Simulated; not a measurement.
Relaxations of different proposals for one formula. SiCl4, drawn as Cl[Si](Cl)(Cl)Cl. Multiplicity 1 throughout.

Atoms are numbered as in this geometry, which each start damages in one way:

```xyz
5

Cl    -1.1682    -1.2413    -1.0709
Si     0.0029     0.0014    -0.0023
Cl    -0.8239     1.8353     0.0285
Cl     0.1577    -0.6927     1.8811
Cl     1.8315     0.0973    -0.8365
```
Charge 0, spin multiplicity 1.

Calculation: PBE/def2-TZVP, restricted.

|  | start | first stationary point | final structure | point group | ΔE (kcal/mol) |
|---|---|---|---|---|---|
| A | bond Si2-Cl4 stretched by 0.5 A | minimum | same bonds | Td | 0.0 |
| B | all coordinates scaled by 1.25 | minimum | same bonds | Td | 0.0 |
| C | positions of Si2 and Cl3 exchanged | minimum | same bonds | Td | 0.0 |
| D | every atom displaced at random, sigma 0.20 A | minimum | same bonds | Td | 0.0 |
| E | every atom displaced at random, sigma 0.10 A | minimum | same bonds | Td | 0.0 |

ΔE is the electronic energy of the final structure above the lowest one found. Bonds are judged by distance (1.2 times the sum of covalent radii, 1.32 for bridging hydrogen, 1.5 where pieces are held stiffly; atoms across a flat four-ring of two O, N, S or halogen bridges, and doubly bridged s-block atoms, are not joined). An optimiser finds the nearest stationary point, so a lower structure may exist.
C: The atoms move a long way, with Si2 returning to the centre of the tetrahedron.
